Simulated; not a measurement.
Reactions of CHClFN (`N=C(F)Cl`).

Computed with an electronic-structure code on PBE0-D4/def2-TZVP structures; ΔE is electronic, products minus reactants. CCSD(T)/CBS adds triple-zeta CCSD(T) − MP2 to the extrapolated MP2 energy (def2 sets, frozen cores). This one scheme is used for every species. One conformer a species, not always the lowest.

```
                              reaction  CCSD(T)/def2-SVP (kJ/mol)  CCSD(T)/CBS(def2) (kJ/mol)
`N=C(F)Cl` + CH₃OH → `COC(=N)Cl` + H–F                        -24                         -36
    `N=C(F)Cl` + H₂O → `N=C(O)F` + HCl                        -68                         -40
       `N=C(F)Cl` + H₂ → `N=CCl` + H–F                        -55                         -76
        `N=C(F)Cl` + H₂ → `N=CF` + HCl                        -80                         -79
```

Largest T1 diagnostic: 0.013, for `N=CF`.

Wall-clock times of runs on species here: PBE0-D4/def2-TZVP vibrational analysis (10 runs), 0.15 s to 3.1 min each. They ran on 2 threads of Arm Neoverse V1 or Arm Neoverse V2 (where recorded). Some shared hosts; development build.
